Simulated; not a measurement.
A made-up structure of C$_{2}$H$_{2}$OS, singlet:

C1  (-0.716, -1.509, -0.104)
C2  (-0.219, -0.275, -0.226)
O3  (0.469, 0.599, 0.470)
S4  (-1.038, -0.732, -1.658)
H5  (0.758, 0.382, 1.370)
H6  (0.688, 1.463, 0.087)
(Å)

It is relaxed with PBE-D4/def2-SVP and then PBE0-D4/def2-TZVP. Atoms count as bonded within 1.22 times the sum of their covalent radii (H–H: 0.88 Å). The end point is not checked to be a true minimum.

Task: Does its bonding change? (A judgement: the text doesn't fix the answer.)

Result: The calculation gives: Yes. Formed: C1–O3; broken: C1–S4, C2–O3.

Where it ends: The first stage lowers the energy by 3.30 eV in 22 steps. It ends as C₂H₂OS ([OH2][C][C][S]):
```
6
angstrom
C -0.1397 -0.7786 0.3265
C -0.6316 -0.6420 -0.8604
O 0.2981 0.5727 0.9264
S -1.2493 -0.7240 -2.3078
H 0.9580 0.3480 1.5952
H 0.7064 1.1517 0.2595
```

Labels in which every atom is bracketed show which atoms are joined, not bond orders.

For scale, one of the runs: PBE0-D4/def2-TZVP relaxation, 142 basis functions, launched by `dft run in.yaml --threads 2 --pin off --events-out ev --progress --plain --max-ram 4352MiB`. Hardware: 2 CPU threads of an Arm Neoverse V2, shared host. Wall time about 26 s.
